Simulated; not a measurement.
Job for the program: R-wB97M-V/def2-TZVPPD on CH4 (SMILES C) with ghost functions, monomers drawn apart or pushed together. Files ending in .json are basis or fitting sets from the Basis Set Exchange.

Input:
```yaml
crystal:
  periodic: [false, false, false]
  atoms:
    - {symbol: C, position_ang: [0.13631089, 0.14782572, -0.19393894]}
    - {symbol: H, position_ang: [-0.86372106, 0.55475764, -0.04579590]}
    - {symbol: H, position_ang: [0.82235242, 0.58571681, 0.52953990]}
    - {symbol: H, position_ang: [0.11510911, -0.93379335, -0.06693690]}
    - {symbol: H, position_ang: [0.47309810, 0.38527346, -1.20189512]}
basis:
  gaussian:
    orbitals: def2-TZVPPD.json
    ghost_atoms:
      - {symbol: C, position_ang: [-0.84604158, -0.34300259, 4.43377142]}
      - {symbol: O, position_ang: [0.12555272, -0.24760352, 5.12969943]}
      - {symbol: H, position_ang: [-1.16508426, -1.30937660, 3.99802317]}
      - {symbol: H, position_ang: [-1.48006503, 0.53031479, 4.18660989]}
hamiltonian:
  xc: {name: wB97M-V}
scf: {lower_state_search: off}
```

The log:

```
WARN dft: RAYON_NUM_THREADS=1 ignored (pool sized by the plan → 1); use --threads N
Functional definition: wB97M-V
these checks for a lower state are left out or cut short: stability, starts, cluster_reference, orbital_swaps, neighbouring_geometries, increment
integrals: 0.10 GiB planned
852 factors; their error is unknown
integrals: 0.13 GiB planned
300 factors; integrals over basis functions are off by at most 4.1e-5 eV
mean field: 0.95 GiB planned
mean field evaluation 1: about -1099.4761 eV, gradient 3.4e1 eV
mean field evaluation 2: about -1100.6550 eV, gradient 2.3e1 eV
mean field evaluation 4: about -1101.8755 eV, gradient 1.1e-1 eV
mean field evaluation 8: about -1101.8671 eV, gradient 4.0e-2 eV
mean field -1101.86708898 eV, -40.4928686477 hartree, gradient 7.4e-6 eV, S^2 0.000000; 0 other end points of the search recorded, 0 dependent functions left out
reference -1101.86712539 eV, -40.4928699858 hartree; 5, 5 occupied and 211, 211 virtual orbitals, 852 factors
Total energy: -1101.86712539 eV, -40.4928699858 hartree
Checks for a lower state left out: stability, starts, cluster_reference, orbital_swaps, neighbouring_geometries, increment
```

The calculation finished and met its thresholds.

Cost: around 5 core-seconds (rough).
